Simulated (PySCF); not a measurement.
A species of formula C3H3NS has this rotational fingerprint, computed with PBE0-D3(BJ)/def2-SVP geometry optimisation, gas phase (PySCF 2.14.0):

- Rotational constants: A = 8565, B = 5503, C = 3350 MHz
- Dipole components: |μa| = 1.25 D, |μb| = 0.91 D, |μc| = 0.00 D
- Inertial defect: 0.00 u·Å²
- κ: -0.17

Problem. Which structure is it? (One computed conformer of each.)
A. `N#C[C@@H]1CS1`
B. `c1cscn1` (thiazole)
C. `CC(=S)C#N`
D. `[N:1]#[C:2][CH2:3][CH:4]=[S:5]` with C2–C3–C4–S5 -135°

Solution. B. It is c1cscn1, an asymmetric top, point group Cs. The candidates at the same level (rigid rotor, commonest isotopes):

| SMILES | A (MHz) | B (MHz) | C (MHz) | μa (D) | μb (D) | μc (D) | Δ (u·Å²) | point group | rotor |
| --- | --- | --- | --- | --- | --- | --- | --- | --- | --- |
| N#C[C@@H]1CS1 | 11101 | 2710 | 2404 | 2.70 | 2.22 | 1.00 | -21.78 | C1 | near-prolate asymmetric top |
| c1cscn1 | 8565 | 5503 | 3350 | 1.25 | 0.91 | 0.00 | 0.00 | Cs | asymmetric top |
| CC(=S)C#N | 6412 | 3226 | 2175 | 1.67 | 2.76 | 0.00 | -3.16 | Cs | asymmetric top |
| N#CCC=S | 20897 | 1690 | 1640 | 1.55 | 1.98 | 0.84 | -14.99 | C1 | near-prolate asymmetric top |

`N#CCC=S` has A 144 % too high; `CC(=S)C#N` has B 41 % too low; `N#C[C@@H]1CS1` has B 51 % too low. In the right answer the mirror of this Cs structure is the ab plane, so μc vanishes by symmetry. No structure here is proved a minimum.

Cost: 4 timed runs behind this (PBE0-D3(BJ)/def2-SVP geometry optimisation; inputs of 8 atoms) needed 7.3 to 25 s of wall time each, on one thread of Arm Neoverse V1 (where recorded). Some hosts were shared with other jobs, which can slow a run.
